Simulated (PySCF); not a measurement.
## Mass spectrum arithmetic for `CC(C)S`

Species: `CC(C)S`.

Calculated from isotope tables alone.

Q: What are the average molar mass and the monoisotopic mass?

A: For C3H8S, with standard atomic weights, 3 × 12.011 + 1 × 32.060 + 8 × 1.008 = 76.157 g/mol. From the most abundant isotopes (12C, 32S, 1H), 3 × 12.000000 + 1 × 31.972071 + 8 × 1.007825 = 76.0347 u.

Q: What cluster does the molecular ion M+• show when like nominal masses merge?

A: 
```tsv
nominal mass	m/z (centroid)	relative intensity
76	76.0341	100.0
77	77.0368	4.1
78	78.0301	4.6
79	79.0334	0.2
```

Lines under 0.1 % of the tallest are left out. One electron mass, 0.00055 u, is taken off.

Q: What share of all molecules is the monoisotopic species?

A: 0.9893^3 × 0.9493 × 0.999885^8 = 91.83 %.

Q: How many rings plus π bonds does the formula give with the usual valences, and does the nitrogen rule hold?

A: (2 × 3 + 2 + 0 − 8)/2 = 0; the structure has 0 rings and 0 π bonds. The nominal mass 76 is even, with 0 nitrogens, as the rule says.

Q: What resolving power m/Δm just matches the spacing of the species with one 33S and with one 13C?

A: They lie 0.00397 u apart at mass 77.03, so m/Δm is about 19000.

Timing: the PBE0-D3(BJ)/def2-SVP geometry optimisation behind this (12 atoms in its input) took 24 s on one thread of Arm Neoverse V1, with a peak memory of 0.4 GiB. The host was shared with other jobs, which can slow a run.
